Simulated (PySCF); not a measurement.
**Do core-level shifts follow atomic charges?**

Species: C3H5ClO.
Numbering: `[CH2:1]=[C:2]([Cl:3])[O:4][CH3:5]`

Binding energies: PySCF, delta-SCF UKS SCAN, pcX-2 on the ionised atom, pcseg-1 elsewhere, spin-free X2C. Charges: PBE0/pcSseg-1 ground-state density, for the ionised atom.

```
atom           environment  C 1s (eV)  Mulliken (e)  IAO (e)  Hirshfeld (e)  ESP (e)
  C1  terminal =CH2 carbon     290.22        -0.145   -0.382         -0.143   -0.545
  C5        methoxy carbon     292.71        -0.040   -0.206         -0.035   -0.153
  C2   vinylic C–Cl carbon     293.53        +0.088   +0.185         +0.086   +0.213
```

**Question.** Give the correlation coefficient and slope of binding energy on charge for each scheme.

**Answer.** ESP: r = 0.97, slope 4.4 eV per e; Hirshfeld: r = 0.95, slope 14.3 eV per e; Mulliken: r = 0.94, slope 13.9 eV per e; IAO: r = 0.88, slope 5.2 eV per e. On 3 points no scheme stands out.

**Question.** The point-charge model writes a binding energy as kq + V + constant, with V the potential of the other atoms' charges at the site. What does it give with the ESP charges?

**Answer.** V = Σ 14.40 eV Å × q/r over all other atoms: +7.02 eV at C1, +2.56 eV at C5, -5.06 eV at C2. Fitting binding energy − V to q gives k = 20.2 eV per e and leaves an rms residual of 0.48 eV, against 0.37 eV for the fit on q alone. The model has no term for differences in relaxation between sites.

Spin contamination (⟨S²⟩ against 0.75 for a pure doublet) is marked for C 1s of C2 (0.86), which makes this value less certain. The structure is a single PBE0-D3(BJ)/def2-SVP conformer in the gas phase; no vibrational or solvent corrections.

The values belong to the conformer `[CH2:1]=[C:2]([Cl:3])[O:4][CH3:5]`: C1–C2–O4–C5 133°.

Run times: of two timed runs behind this (inputs of 10 atoms), the shorter took 15 s of wall time and the longer 65 s, on one thread (processor not recorded). Among them: PBE0/pcSseg-1 NMR shielding, 15 s.
